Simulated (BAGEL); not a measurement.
# C3H2N2 (SMILES N#CC1=NC1) at 3 levels

We compute a comparison of 3 runs (HF/STO-3G, HF/6-31G*, HF/cc-pVDZ) of C3H2N2. 

The calculation is run with BAGEL 1.2.2.

**1. The system as given**

C3H2N2 has 7 atoms, charge 0, and is taken as a singlet. SMILES: `N#CC1=NC1`. One bond was lengthened or shortened from a relaxed shape.

Bond lengths: N1–C2 1.149 Å, C2–C3 1.584 Å, C3–N4 1.262 Å, C3–C5 1.466 Å, N4–C5 1.481 Å, C5–H6 1.082 Å, C5–H7 1.082 Å. Some angles: N1–C2–C3 178.7°, C2–C3–N4 148.2°, C2–C3–C5 146.5°, N4–C3–C5 65.2°, C3–N4–C5 64.1°, C3–C5–N4 50.7°, C3–C5–H6 119.5°, C3–C5–H7 119.4°, N4–C5–H6 117.5°, N4–C5–H7 117.5°.

**2. A single-point energy at HF/STO-3G (density fitting with qzvpp-jkfit) (run 1)**

Input file input.json:

```json
{ "bagel" : [

{
  "title" : "molecule",
  "basis" : "sto-3g",
  "df_basis" : "qzvpp-jkfit",
  "angstrom" : "true",
  "geometry" : [
    { "atom" : "N", "xyz" : [    0.134014,   -2.422979,    1.709340 ] },
    { "atom" : "C", "xyz" : [    0.051654,   -1.590589,    0.922280 ] },
    { "atom" : "C", "xyz" : [   -0.056340,   -0.418140,   -0.137920 ] },
    { "atom" : "N", "xyz" : [   -0.251230,   -0.068610,   -1.334340 ] },
    { "atom" : "C", "xyz" : [    0.007880,    1.027580,   -0.373500 ] },
    { "atom" : "H", "xyz" : [    0.971630,    1.516600,   -0.420650 ] },
    { "atom" : "H", "xyz" : [   -0.829440,    1.650320,   -0.088680 ] }
  ]
},
{ "title" : "hf" },
{ "title" : "print", "file" : "orbitals.molden", "orbitals" : "true" }

]}
```

Run with:

```
$ BAGEL_NUM_THREADS=1 BAGEL input.json > input.out
```

Standard output:

```text
* using 1 threads per process

  ===============================================================
  ===============================================================

  *** Geometry ***

  { "atom" : "N", "xyz" : [      0.253250,     -4.578767,      3.230184 ] },
  { "atom" : "C", "xyz" : [      0.097612,     -3.005778,      1.742857 ] },
  { "atom" : "C", "xyz" : [     -0.106467,     -0.790170,     -0.260631 ] },
  { "atom" : "N", "xyz" : [     -0.474756,     -0.129654,     -2.521537 ] },
  { "atom" : "C", "xyz" : [      0.014891,      1.941845,     -0.705813 ] },
  { "atom" : "H", "xyz" : [      1.836115,      2.865959,     -0.794913 ] },
  { "atom" : "H", "xyz" : [     -1.567414,      3.118653,     -0.167581 ] },

  Number of auxiliary basis functions:      415

  Since a DF basis is specified, we compute 2- and 3-index integrals:
    o Being stored without compression. Storage requirement is 0.002 GB

  Number of basis functions:       27
  Number of electrons      :       34

    * METHOD: MOLECULE                             0.10

  *** RHF ***

  === Nuclear Repulsion ===
   127.8191965410

      * DIIS with orbital gradients will be used.

  === RHF iteration (sto-3g) ===
      0       -220.51269079          0.03410559           0.01
      1       -220.55609259          0.03233015           0.01
      2       -220.70534497          0.00262621           0.01
      3       -220.70759829          0.00107531           0.01
      4       -220.70799829          0.00039341           0.01
      5       -220.70806618          0.00017004           0.01
      6       -220.70808305          0.00007729           0.01
      7       -220.70808680          0.00002113           0.01
      8       -220.70808707          0.00001102           0.01
      9       -220.70808711          0.00000584           0.01
     10       -220.70808712          0.00000256           0.01
     11       -220.70808713          0.00000152           0.01
     12       -220.70808713          0.00000049           0.01
     13       -220.70808713          0.00000014           0.01
     14       -220.70808713          0.00000007           0.01
     15       -220.70808713          0.00000003           0.01
     16       -220.70808713          0.00000002           0.01
     17       -220.70808713          0.00000001           0.01
    * SCF iteration converged.

    * Permanent dipole moment:
           (   -0.062793,    -0.814594,    -0.008280) a.u.

    * METHOD: HF                                   0.21

    * METHOD: PRINT                                0.00

  ===============================================================
```

It took 0.46 s on 1 thread of Arm Neoverse V2, shared host.

**3. The energy at HF/6-31G(d) (density fitting with qzvpp-jkfit, spherical functions) (run 2)**

Input file input.json:

```json
{ "bagel" : [

{
  "title" : "molecule",
  "basis" : "6-31gs.json",
  "df_basis" : "qzvpp-jkfit",
  "angstrom" : true,
  "geometry" : [
    { "atom" : "N", "xyz" : [       0.134014,      -2.422979,       1.709340 ] },
    { "atom" : "C", "xyz" : [       0.051654,      -1.590589,       0.922280 ] },
    { "atom" : "C", "xyz" : [      -0.056340,      -0.418140,      -0.137920 ] },
    { "atom" : "N", "xyz" : [      -0.251230,      -0.068610,      -1.334340 ] },
    { "atom" : "C", "xyz" : [       0.007880,       1.027580,      -0.373500 ] },
    { "atom" : "H", "xyz" : [       0.971630,       1.516600,      -0.420650 ] },
    { "atom" : "H", "xyz" : [      -0.829440,       1.650320,      -0.088680 ] }
  ]
},

{
  "title" : "hf"
},

{
  "title" : "print",
  "file" : "orbitals.molden",
  "orbitals" : true
}

]}
```

The basis set 6-31G* is read from a file made from the Basis Set Exchange's data (not shown).

Run with:

```
$ BAGEL_NUM_THREADS=1 BAGEL input.json > input.out
```

Standard output:

```text
* using 1 threads per process

  ===============================================================
  ===============================================================

  *** Geometry ***

  { "atom" : "N", "xyz" : [      0.253250,     -4.578767,      3.230184 ] },
  { "atom" : "C", "xyz" : [      0.097612,     -3.005778,      1.742857 ] },
  { "atom" : "C", "xyz" : [     -0.106467,     -0.790170,     -0.260631 ] },
  { "atom" : "N", "xyz" : [     -0.474756,     -0.129654,     -2.521537 ] },
  { "atom" : "C", "xyz" : [      0.014891,      1.941845,     -0.705813 ] },
  { "atom" : "H", "xyz" : [      1.836115,      2.865959,     -0.794913 ] },
  { "atom" : "H", "xyz" : [     -1.567414,      3.118653,     -0.167581 ] },

  Number of auxiliary basis functions:      415

  Since a DF basis is specified, we compute 2- and 3-index integrals:
    o Being stored without compression. Storage requirement is 0.018 GB

  Number of basis functions:       74
  Number of electrons      :       34

    * METHOD: MOLECULE                             0.13

  *** RHF ***

  === Nuclear Repulsion ===
   127.8191965410

      * DIIS with orbital gradients will be used.

  === RHF iteration (6-31gs.json) ===
      0       -223.26082965          0.02739558           0.03
      1       -223.31583633          0.02725064           0.03
      2       -223.53734375          0.00253244           0.03
      3       -223.54160102          0.00090572           0.03
      4       -223.54206513          0.00038635           0.03
      5       -223.54217612          0.00017974           0.03
      6       -223.54220791          0.00008986           0.03
      7       -223.54221746          0.00003222           0.03
      8       -223.54221885          0.00001446           0.03
      9       -223.54221899          0.00000810           0.03
     10       -223.54221905          0.00000341           0.03
     11       -223.54221906          0.00000144           0.03
     12       -223.54221906          0.00000093           0.03
     13       -223.54221906          0.00000052           0.03
     14       -223.54221906          0.00000017           0.03
     15       -223.54221906          0.00000010           0.03
     16       -223.54221906          0.00000005           0.03
     17       -223.54221906          0.00000002           0.03
     18       -223.54221906          0.00000001           0.03
    * SCF iteration converged.

    * Permanent dipole moment:
           (   -0.078260,    -1.132180,     0.036409) a.u.

    * METHOD: HF                                   0.65

    * METHOD: PRINT                                0.01

  ===============================================================
```

Run time: 0.95 s. Hardware: 1 thread of Arm Neoverse V2, shared host; peak memory 0.09 GiB.

**4. The energy at HF/cc-pVDZ (density fitting with qzvpp-jkfit) (run 3)**

Input file hf.json:

```json
{ "bagel" : [

{
  "title" : "molecule",
  "basis" : "cc-pvdz.json",
  "df_basis" : "qzvpp-jkfit",
  "angstrom" : "true",
  "geometry" : [
    { "atom" : "N", "xyz" : [       0.134014,      -2.422979,       1.709340 ] },
    { "atom" : "C", "xyz" : [       0.051654,      -1.590589,       0.922280 ] },
    { "atom" : "C", "xyz" : [      -0.056340,      -0.418140,      -0.137920 ] },
    { "atom" : "N", "xyz" : [      -0.251230,      -0.068610,      -1.334340 ] },
    { "atom" : "C", "xyz" : [       0.007880,       1.027580,      -0.373500 ] },
    { "atom" : "H", "xyz" : [       0.971630,       1.516600,      -0.420650 ] },
    { "atom" : "H", "xyz" : [      -0.829440,       1.650320,      -0.088680 ] }
  ]
},

{ "title" : "hf", "charge" : 0 },

{ "title" : "print", "file" : "orbitals.molden", "orbitals" : "true" }

]}
```

The basis set cc-pVDZ is read from a file made from the Basis Set Exchange's data (not shown).

Run with:

```
$ BAGEL_NUM_THREADS=1 BAGEL hf.json > hf.out
```

Standard output:

```text
* using 1 threads per process

  ===============================================================
  ===============================================================

  *** Geometry ***

  { "atom" : "N", "xyz" : [      0.253250,     -4.578767,      3.230184 ] },
  { "atom" : "C", "xyz" : [      0.097612,     -3.005778,      1.742857 ] },
  { "atom" : "C", "xyz" : [     -0.106467,     -0.790170,     -0.260631 ] },
  { "atom" : "N", "xyz" : [     -0.474756,     -0.129654,     -2.521537 ] },
  { "atom" : "C", "xyz" : [      0.014891,      1.941845,     -0.705813 ] },
  { "atom" : "H", "xyz" : [      1.836115,      2.865959,     -0.794913 ] },
  { "atom" : "H", "xyz" : [     -1.567414,      3.118653,     -0.167581 ] },

  Number of auxiliary basis functions:      415

  Since a DF basis is specified, we compute 2- and 3-index integrals:
    o Being stored without compression. Storage requirement is 0.021 GB

  Number of basis functions:       80
  Number of electrons      :       34

    * METHOD: MOLECULE                             0.14

  *** RHF ***

  === Nuclear Repulsion ===
   127.8191965410

      * DIIS with orbital gradients will be used.

  === RHF iteration (cc-pvdz.json) ===
      0       -223.30189944          0.02174821           0.03
      1       -223.36263068          0.02188097           0.03
      2       -223.55633714          0.00219014           0.03
      3       -223.56088972          0.00068017           0.03
      4       -223.56127188          0.00028896           0.03
      5       -223.56137503          0.00015344           0.03
      6       -223.56140315          0.00007832           0.03
      7       -223.56141333          0.00002328           0.03
      8       -223.56141434          0.00001067           0.03
      9       -223.56141449          0.00000552           0.03
     10       -223.56141452          0.00000282           0.03
     11       -223.56141452          0.00000125           0.03
     12       -223.56141453          0.00000064           0.03
     13       -223.56141453          0.00000041           0.03
     14       -223.56141453          0.00000013           0.03
     15       -223.56141453          0.00000006           0.03
     16       -223.56141453          0.00000003           0.03
     17       -223.56141453          0.00000001           0.03
     18       -223.56141453          0.00000001           0.03
    * SCF iteration converged.

    * Permanent dipole moment:
           (   -0.072490,    -1.104135,     0.056242) a.u.

    * METHOD: HF                                   0.70

    * METHOD: PRINT                                0.01

  ===============================================================
```

It took 1 s on 1 thread of Arm Neoverse V2, shared host; peak memory 0.096 GiB.

**5. The series**

```
run                                                              level  energy (Eh)  dipole moment (D)  HOMO energy (eV)  LUMO energy (eV)  wall time
  1                       HF/STO-3G (density fitting with qzvpp-jkfit)  -220.708087               2.08            -10.30              5.44     0.46 s
  2  HF/6-31G* (density fitting with qzvpp-jkfit, spherical functions)  -223.542219               2.89            -11.99              1.97     0.95 s
  3                      HF/cc-pVDZ (density fitting with qzvpp-jkfit)  -223.561415               2.82            -12.00              1.94        1 s
```

**6. Outcome**

```
            quantity          value
 run 3: total energy  -223.56141 Eh
run 3: dipole moment         2.82 D
  run 3: HOMO energy      -12.00 eV
  run 3: LUMO energy        1.94 eV
run 3: HOMO–LUMO gap       13.94 eV
```

**Reading.** The dipole moment (its size) runs from 2.08 D (HF/STO-3G) to 2.89 D (HF/6-31G*). The HOMO–LUMO gap runs from 13.94 eV (HF/cc-pVDZ) to 15.74 eV (HF/STO-3G). In run 1 the basis is minimal, so the values are rough. All runs together took 2.4 s, the longest 1 s.
